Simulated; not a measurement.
Input for the program: R-B2PLYP/def2-TZVPPD on H2O (SMILES O). Files ending in .json are basis or fitting sets from the Basis Set Exchange.

Input:
```yaml
crystal:
  periodic: [false, false, false]
  atoms:
    - {symbol: O, position_ang: [-0.19007776, -0.24781612, 2.39681354]}
    - {symbol: H, position_ang: [-0.84490733, -0.95700487, 2.35264028]}
    - {symbol: H, position_ang: [0.59934588, -0.61042386, 2.81993076]}
basis:
  gaussian:
    orbitals: def2-TZVPPD.json
hamiltonian:
  xc: {name: B2PLYP}
magnetization: {spin_polarized: false}
correlation: {electrons: outside_noble_gas}
scf: {lower_state_search: off}
```

Q: Predict the final total energy.

A: -76.4162 hartree.
